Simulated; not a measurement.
The input, for the program:

```yaml
crystal:
  periodic: [false, false, false]
  atoms:
    - {symbol: Ti, position_ang: [0.000000, 0.000000, 0.989104]}
    - {symbol: Si, position_ang: [0.000000, 0.000000, -1.513069]}
    - {symbol: H, position_ang: [0.000000, 1.192434, -2.405979]}
    - {symbol: H, position_ang: [0.000000, -1.192434, -2.405979]}
basis:
  gaussian: {orbitals: def2-SVP}
total_charge: 1
magnetization: {spin_polarized: false, initial_magnetization: 5}
correlation: {method: fic_mrcisd_q, electrons: outside_noble_gas, active_space: {window: {electrons: 9, orbitals: 11}}}
```

```sh
$ dft run in.yaml --threads 1 --pin off --events-out ev --progress --plain --max-ram 2393MiB
```

Log:

```
620 factors; integrals over basis functions are off by at most 1.2e-3 eV
mean field evaluation 1: about -30963.4934 eV, gradient 1.2e1 eV
mean field evaluation 2: about -30963.5290 eV, gradient 1.2e1 eV
mean field evaluation 4: about -30965.5032 eV, gradient 2.3e0 eV
mean field evaluation 8: about -30965.6269 eV, gradient 4.5e-1 eV
mean field evaluation 16: about -30965.6426 eV, gradient 2.3e-3 eV
mean field evaluation 32: about -30965.7205 eV, gradient 5.4e-2 eV
mean field evaluation 64: about -30965.4315 eV, gradient 1.1e-2 eV
mean field evaluation 96: about -30965.3339 eV, gradient 6.3e0 eV
mean field evaluation 128: about -30965.7225 eV, gradient 4.9e-2 eV
mean field evaluation 160: about -30965.6626 eV, gradient 5.2e-1 eV
...
mean field -30965.72327236 eV, -1137.9693409381 hartree, gradient 1.7e-6 eV, S^2 8.750000; 23 other end points of the search recorded, 0 dependent functions left out
reference -30965.72327236 eV, -1137.9693409381 hartree; 21, 16 occupied and 38, 43 virtual orbitals, 620 factors
state -30967.00153125 eV, -1138.0163160859 hartree
...
contracted CI cycle   9: correlation -2.17943713 eV, -0.0800928374 hartree, residual 6.05e-2 eV
contracted CI cycle  10: correlation -2.17954438 eV, -0.0800967786 hartree, residual 3.92e-2 eV
contracted CI cycle  11: correlation -2.17959928 eV, -0.0800987962 hartree, residual 3.08e-2 eV
contracted CI cycle  12: correlation -2.17963764 eV, -0.0801002058 hartree, residual 2.60e-2 eV
contracted CI cycle  13: correlation -2.17965954 eV, -0.0801010107 hartree, residual 1.60e-2 eV
contracted CI cycle  14: correlation -2.17966654 eV, -0.0801012681 hartree, residual 8.60e-3 eV
contracted CI cycle  15: correlation -2.17966857 eV, -0.0801013425 hartree, residual 4.45e-3 eV
contracted CI cycle  16: correlation -2.17966914 eV, -0.0801013634 hartree, residual 2.52e-3 eV
contracted CI cycle  17: correlation -2.17966934 eV, -0.0801013706 hartree, residual 1.51e-3 eV
contracted CI cycle  18: correlation -2.17966940 eV, -0.0801013729 hartree, residual 8.00e-4 eV
state -30967.00153125 eV, -1138.0163160859 hartree; corrected -30969.31113840 eV, -1138.1011925831 hartree
Total energy: -30969.31113840 eV, -1138.1011925831 hartree
```

Ran on 1 thread of Arm Neoverse V2, shared host: 2 min wall, 0.92 GiB peak host memory.
